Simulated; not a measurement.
Gas-phase enthalpy of formation at 298 K, by the atomisation route, of C[C@@H]1CC[C@H](C)C1 (SMILES; C7H14). Structures are relaxed separately at B3LYP-D3(BJ)/def2-TZVP, one conformer each, not searched for the lowest. Valence correlation only, unless marked. UHF or UKS for open shells. No spin-orbit coupling. No relativistic terms. CBS marks a two-point X^-3 extrapolation of the correlation energy; Hartree-Fock from the larger set. [CCSD(T)-MP2]/basis is that difference in the basis named. Thermal terms are rigid-rotor harmonic-oscillator values from B3LYP-D3(BJ) frequencies at 298.15 K and 1 atm. 1 Eh = 627.5095 kcal/mol.

| species | count | E, RI-MP2/CBS(aug-cc-pVTZ,aug-cc-pVQZ)+[CCSD(T)-MP2]/aug-cc-pVTZ (Eh) | E, PBE/def2-TZVPD (Eh) | measured ΔHf at 0 K (kcal/mol) | H(298) - H(0) of the element (kcal/mol) |
|---|---|---|---|---|---|
| C[C@@H]1CC[C@H](C)C1 | 1 | -274.81490 | -274.88359 | - | - |
| C atom | 7 | -37.79159 | -37.79605 | 169.98 | 0.25 |
| H atom | 14 | -0.49995 | -0.49962 | 51.63 | 1.01 |

Molecule: zero-point energy 123.09, H(298) - H(0) 5.55 kcal/mol. The route leaves out scalar relativity and anharmonic zero-point terms, the atoms' spin-orbit terms, and in the frozen-core level the core correlation. Atomic data: G2/97 table in ASE.

Measured: -32.5 kcal/mol (CRC Handbook, as tabulated in the package chemicals). This is an older compilation, not checked against later work.

Work out De, D0 and ΔHf at 0 and 298 K at both levels, and their errors against the measured value.


The atoms' values sum to 1912.68 (0 K) and 15.89 (thermal), in kcal/mol.
- RI-MP2/CBS(aug-cc-pVTZ,aug-cc-pVQZ)+[CCSD(T)-MP2]/aug-cc-pVTZ: De = 2054.76; D0 = 2054.76 - 123.09 = 1931.67; ΔHf(0 K) = 1912.68 - 1931.67 = -18.99; ΔHf(298 K) = -18.99 + 5.55 - 15.89 = -29.33; error +3.2.
- PBE/def2-TZVPD: De = 2081.17; D0 = 2081.17 - 123.09 = 1958.08; ΔHf(0 K) = 1912.68 - 1958.08 = -45.40; ΔHf(298 K) = -45.40 + 5.55 - 15.89 = -55.74; error -23.2.
